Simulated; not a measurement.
One change: `NC(O)O` becomes `OC(O)F`.

PBE0-D4/def2-TZVP geometries, multiplicity 1. Each molecule was computed in one conformer, which needn't be the lowest.

```csv
property,`NC(O)O`
HOMO energy (PBE/def2-TZVPP) / eV,-6.06
HOMO–LUMO gap (B3LYP/def2-TZVPP) / eV,8.02
size of the dipole moment (PBE/def2-TZVPP) / D,1.10
zero-point energy (PBE0-D4/def2-TZVP) / kJ/mol,196.4
LUMO energy (PBE0/def2-TZVPP) / eV,1.07
HOMO–LUMO gap (PBE0/def2-TZVPP) / eV,8.64
```

Question: Give the same properties after the change, and the shifts. (An estimate is asked.)

Answer: the program gave:
```json
{"property": "HOMO energy (PBE/def2-TZVPP) / eV", "`OC(O)F`": "-7.24", "shift": "-1.18"}
{"property": "HOMO–LUMO gap (B3LYP/def2-TZVPP) / eV", "`OC(O)F`": "9.31", "shift": "1.29"}
{"property": "size of the dipole moment (PBE/def2-TZVPP) / D", "`OC(O)F`": "2.05", "shift": "0.95"}
{"property": "zero-point energy (PBE0-D4/def2-TZVP) / kJ/mol", "`OC(O)F`": "130.7", "shift": "-65.7"}
{"property": "LUMO energy (PBE0/def2-TZVPP) / eV", "`OC(O)F`": "0.93", "shift": "-0.14"}
{"property": "HOMO–LUMO gap (PBE0/def2-TZVPP) / eV", "`OC(O)F`": "9.99", "shift": "1.35"}
```

With PBE0 the HOMO falls by 1.48 eV and the LUMO falls by 0.14 eV, so the gap widens by about 1.34 eV. PBE moves the HOMO by -1.18 eV and ωB97M-V by -1.54 eV. The zero-point energy changes by -65.7 kJ/mol with -6 modes. Dipoles are sizes alone; their direction can turn.

B3LYP here is the variant with VWN-RPA as its local correlation; programs differ in this.

Positive LUMOs are unbound, so they and the gaps depend on the basis.

Wall times of runs on species here (7 to 9 atoms): PBE0-D4/def2-TZVPP single point (2 runs), 2.1 to 2.2 s each; B97M-V/def2-TZVPP single point (2 runs), 7 s each; wB97M-V/def2-TZVPP single point (2 runs), 7.5 to 8 s each; PBE0-D4/def2-TZVP relaxation (2 runs), 15 to 20 s each; PBE0-D4/def2-TZVP vibrational analysis (2 runs), 60 to 80 s each. They ran on 2 threads of Arm Neoverse V1 or Arm Neoverse V2. The hosts were shared, so the times are rough. The program was a development build.
